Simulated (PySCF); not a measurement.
Isomers of C2H3O2 (doublet state), mass 59.013 u with the commonest isotopes. Method used: PBE0-D3(BJ)/def2-SVP geometry optimisation, gas phase in PySCF. One conformer each, none proved a minimum here; rigid rotors.

Question: Order these by dipole moment, largest first.
A. `[O:1]=[CH:2][CH:3][OH:4]` (doublet state) with O1–C2–C3–O4 0°, C2–C3–O4–H 0° (Cc-HOCHC(O)H radical)
B. `[CH3:1][O:2][C:3]=[O:4]` (doublet state) with C1–O2–C3–O4 0°
C. `[CH2:1][O:2][CH:3]=[O:4]` (doublet state) with H–C1–O2–C3 0° and 180°, C1–O2–C3–O4 0°
D. acetyloxyl radical, `CC([O])=O`

Answer: D (3.20 D), B (2.67 D), A (2.03 D), C (1.62 D).

Question: Order these by radius of gyration √(Σ m r²/M), largest first.
A. `[O:1]=[C:2][CH2:3][OH:4]` (doublet state) with O1–C2–C3–O4 -14°, C2–C3–O4–H 44° (Cc-HOCH2CO radical)
B. acetyloxyl radical (`CC([O])=O`)
C. `[CH3:1][O:2][C:3]=[O:4]` (doublet state) with C1–O2–C3–O4 0°

Answer: A (1.322 Å), C (1.265 Å), B (1.236 Å).

Question: Order these by rotational constant C, smallest first.
A. `[CH3:1][O:2][C:3]=[O:4]` (doublet state) with C1–O2–C3–O4 0°
B. `[O:1]=[C:2][CH2:3][OH:4]` (doublet state) with O1–C2–C3–O4 -14°, C2–C3–O4–H 44°
C. acetyloxyl radical (`CC([O])=O`)

Answer: B (4993 MHz), A (5449 MHz), C (5704 MHz).

```json
{"SMILES": "CO[C]=O", "point group": "near Cs", "Ia (u·Å²)": "21.52", "Ib (u·Å²)": "74.47", "Ic (u·Å²)": "92.74", "κ": "-0.85", "μa (D)": "2.54", "μb (D)": "0.80", "μc (D)": "0.00"}
{"SMILES": "CC([O])=O", "point group": "near Cs", "Ia (u·Å²)": "37.54", "Ib (u·Å²)": "54.25", "Ic (u·Å²)": "88.60", "κ": "-0.07", "μa (D)": "3.20", "μb (D)": "0.04", "μc (D)": "0.03"}
{"SMILES": "[CH2]OC=O", "point group": "Cs", "Ia (u·Å²)": "21.32", "Ib (u·Å²)": "71.20", "Ic (u·Å²)": "92.52", "κ": "-0.82", "μa (D)": "1.33", "μb (D)": "0.93", "μc (D)": "0.00"}
{"SMILES": "O=C[CH]O", "point group": "Cs", "Ia (u·Å²)": "23.76", "Ib (u·Å²)": "70.37", "Ic (u·Å²)": "94.12", "κ": "-0.77", "μa (D)": "1.07", "μb (D)": "1.73", "μc (D)": "0.00"}
{"SMILES": "O=[C]CO", "point group": "–", "Ia (u·Å²)": "23.40", "Ib (u·Å²)": "81.69", "Ic (u·Å²)": "101.21", "κ": "-0.86", "μa (D)": "0.93", "μb (D)": "0.78", "μc (D)": "0.97"}
```

Time and hardware: 5 timed runs behind this (PBE0-D3(BJ)/def2-SVP geometry optimisation; inputs of 7 atoms) took 7.5 to 57 s of wall time each (median 14 s), on one thread of Arm Neoverse V2 or Intel Xeon Platinum 8259CL (where recorded). Some hosts were shared with other jobs.
